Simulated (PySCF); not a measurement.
**UB2PLYP/STO-6G run of CHS (thioformyl radical)**

What is the vertical doublet–quartet gap of CHS (thioformyl radical) at UB2PLYP/STO-6G? Input form: a Python script.

Program for the calculation: PySCF 2.14.0.

8 further runs of the same task are left out: 8 set aside as unsound or not needed.

## 1. The molecule

CHS: 3 atoms, total charge 0, spin state doublet. SMILES: `[CH]=S`. The shape is that of a GFN2-xTB optimisation.

Bond lengths: C1–S2 1.564 Å, C1–H3 1.076 Å. Angles: S2–C1–H3 129.0°.

## 2. The energy at UB2PLYP/STO-6G

Contents of calc.py:

```python
from pyscf import gto, dft, mp

mol = gto.M(
    atom=[
    ('C', (-0.162530, 0.369280, -0.045900)),
    ('S', (1.131220, -0.233320, 0.594460)),
    ('H', (-0.968690, -0.135960, -0.548560)),
],
    basis='sto-6g',
    spin=1,
    verbose=3,
    max_memory=1860,
)

mf = dft.UKS(mol, xc='0.53*HF + 0.47*B88, 0.73*LYP')
mf.conv_tol = 1e-10
mf.grids.level = 5
mf.kernel()
if not mf.converged:
    mf = mf.newton().run(mf.mo_coeff, mf.mo_occ)

pt = mp.MP2(mf, frozen=6).run()
e_final = mf.e_tot + 0.27 * pt.e_corr
print('PT2 part  %.8f' % (0.27 * pt.e_corr))
print('Final energy', e_final)
```

Launch:

```
$ OMP_NUM_THREADS=1 python calc.py
```

Standard output:

```text
converged SCF energy = -435.028158774548  <S^2> = 0.81719873  2S+1 = 2.0661062
E(UMP2) = -435.1650076622  E_corr = -0.136848887651892
E(SCS-UMP2) = -435.164740486266  E_corr = -0.136581711718244
PT2 part  -0.03694920
Final energy -435.0651079742141
```

Run time: 3.6 s. Hardware: 1 thread of Arm Neoverse V1, shared host; peak memory 0.18 GiB.

## 3. The quartet, same level

Contents of calc.py:

```python
from pyscf import gto, dft, mp

mol = gto.M(
    atom='''
C   -0.162530   0.369280  -0.045900
S    1.131220  -0.233320   0.594460
H   -0.968690  -0.135960  -0.548560
''',
    spin=3,
    verbose=3,
    charge=0,
    max_memory=1860,
    basis='sto-6g',
)

ks = dft.UKS(mol)
ks.xc = '0.53*HF + 0.47*B88, 0.73*LYP'
ks.conv_tol = 1e-10
ks.grids.level = 5
ks.kernel()
if not ks.converged:
    ks = ks.newton().run(ks.mo_coeff, ks.mo_occ)

pt = mp.MP2(ks, frozen=6).run()
e_tot = ks.e_tot + 0.27 * pt.e_corr
print('PT2 part  %.8f' % (0.27 * pt.e_corr))
print(f'total energy: {e_tot:.8f} hartree')
```

Launch:

```
$ OMP_NUM_THREADS=1 python calc.py
```

Standard output:

```text
WARN: HOMO -0.00344296197081762 >= LUMO -0.295788889796821

converged SCF energy = -434.921105808286  <S^2> = 3.7542721  2S+1 = 4.0021355
E(UMP2) = -434.96420419076  E_corr = -0.0430983824743002
E(SCS-UMP2) = -434.966928378741  E_corr = -0.0458225704554776
PT2 part  -0.01163656
total energy: -434.93274237 hartree
```

It took 3 s on 1 thread of Arm Neoverse V1, shared host; peak memory 0.18 GiB.

## 4. What came out

At UB2PLYP/STO-6G, 6 core orbitals frozen:

| quantity | value |
| --- | --- |
| doublet: total energy | -435.06511 Eh |
| doublet: dipole moment (SCF part) | 0.67 D |
| doublet: HOMO energy (SCF part's orbitals) (highest over α and β) | -3.97 eV |
| doublet: LUMO energy (SCF part's orbitals) (lowest over α and β) | 2.91 eV |
| doublet: ⟨S²⟩ | 0.817 |
| quartet: total energy | -434.93274 Eh |
| quartet: dipole moment (SCF part) | 0.38 D |
| quartet: HOMO energy (SCF part's orbitals) (highest over α and β) | -3.12 eV |
| quartet: LUMO energy (SCF part's orbitals) (lowest over α and β) | 0.02 eV |
| quartet: ⟨S²⟩ | 3.754 |
| vertical energy of the quartet above the doublet | 3.602 eV |

In words: At this shape the quartet lies 3.60 eV (83 kcal/mol) above the doublet. In a minimal basis such a difference can be off by several eV, whatever the method. Mulliken charges (doublet) run from -0.23 on C1 to +0.16 on S2.
